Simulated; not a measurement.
# Worked example: correlation energy of H₂N–NH, quartet

Geometry: that of the H2N–NH, doublet, kept fixed. The doublet lies 7.4 eV lower here.

```xyz
5

N    -0.0603   -0.0531    0.6220
N     0.0341    0.1229   -0.7009
H     0.2133   -0.9277    1.0504
H     0.1666    0.7675    1.1607
H    -0.0163   -0.8095   -1.1147
```

Basis cc-pVDZ. Correlated methods freeze the noble-gas cores, which leaves 13 electrons in 41 orbitals. Prefix R: restricted or restricted open-shell reference; prefix U: unrestricted.

Full CI isn't at hand for all of this; UCCSDT(Q) serves as the reference, and is uncertain by the last step of the cluster series or more.

UCCSD has a T1 diagnostic of 0.027 and a largest doubles amplitude of 0.07.

The cluster runs stand on a determinant 0.09 eV above the lowest UHF solution, chosen by a search with trial CCSD; the correlation energy below is counted from it.

Runs differ by some tens of microhartree through their thresholds and, for an open shell, their frozen cores, so steps under 0.03 kcal/mol mean nothing.

```json
{"level": "UHF determinant under the cluster runs", "total energy (hartree)": "-110.319033"}
{"level": "UMP2", "total energy (hartree)": "-110.626380"}
{"level": "UCCSD", "total energy (hartree)": "-110.652185"}
{"level": "UCCSD(T)", "total energy (hartree)": "-110.663088"}
{"level": "UCCSDT", "total energy (hartree)": "-110.664150"}
{"level": "UCCSDT(Q)", "total energy (hartree)": "-110.665298"}
```

**Question.** What is the correlation energy at UCCSDT(Q), and what share of it do UMP2 and UCCSD recover?

**Answer.** E(corr) = -110.665298 − (-110.319033) = -0.346265 hartree = -9.422 eV. UMP2: -0.307347 / -0.346265 = 88.76 %. UCCSD: -0.333152 / -0.346265 = 96.21 %.

**Question.** By how many kcal/mol does UCCSD(T) miss UCCSDT(Q) (1 hartree = 627.509 kcal/mol), and which steps make up the rest?

**Answer.** -110.663088 − (-110.665298) = 0.002210 hartree = 1.39 kcal/mol. Steps: UCCSDT − UCCSD(T) = -0.67, UCCSDT(Q) − UCCSDT = -0.72 kcal/mol. Differences between like states or geometries often cancel part of this.

Cost: 97 timed runs behind this (inputs of 5 atoms) needed 0.18 to 91 s of wall time each (median 1.4 s), on one thread of AMD EPYC 7B13. Of these: CCSD(T)/cc-pVDZ (12 runs), 1.1 to 6.5 s each; CCSDT(Q)/cc-pVDZ (12 runs), 14 to 91 s each. Launch command: `dft run in.yaml --threads 1 --pin off --events-out ev --progress --plain --max-ram 2393MiB`. The times give a sense of scale, and aren't a controlled comparison. The hosts were shared, so the times are rough. The program was a development build.
